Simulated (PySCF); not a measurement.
CH₃S, SMILES C[S] (connectivity only; charge and spin as stated), charge -1, multiplicity 1. Atoms are numbered in the order given.

```xyz
5

C      0.0000     0.0000    -1.1160
S      0.0000     0.0000     0.7044
H     -0.8824     0.5095    -1.5248
H      0.8824     0.5095    -1.5248
H      0.0000    -1.0189    -1.5248
```
Charge -1, spin multiplicity 1.

Coordinates come from a PBE0-D3(BJ)/def2-TZVPD optimisation. The spin state was assumed, not searched. The isomer is the one that the SMILES or the coordinates give; other isomers of the formula were not compared.

The numbers are results of PBE0/def2-TZVPD (PySCF), not measurements.

ESP charges are fitted to the potential on shells at 1.4 to 2.0 van der Waals radii. Atomic charges (e):

```json
[
 {"atom": "C1", "ESP fit": "0.11", "meta-Löwdin": "-0.41", "IAO": "-0.49"},
 {"atom": "S2", "ESP fit": "-1.03", "meta-Löwdin": "-0.83", "IAO": "-0.83"},
 {"atom": "H3", "ESP fit": "-0.03", "meta-Löwdin": "0.08", "IAO": "0.11"},
 {"atom": "H4", "ESP fit": "-0.03", "meta-Löwdin": "0.08", "IAO": "0.11"},
 {"atom": "H5", "ESP fit": "-0.03", "meta-Löwdin": "0.08", "IAO": "0.11"}
]
```
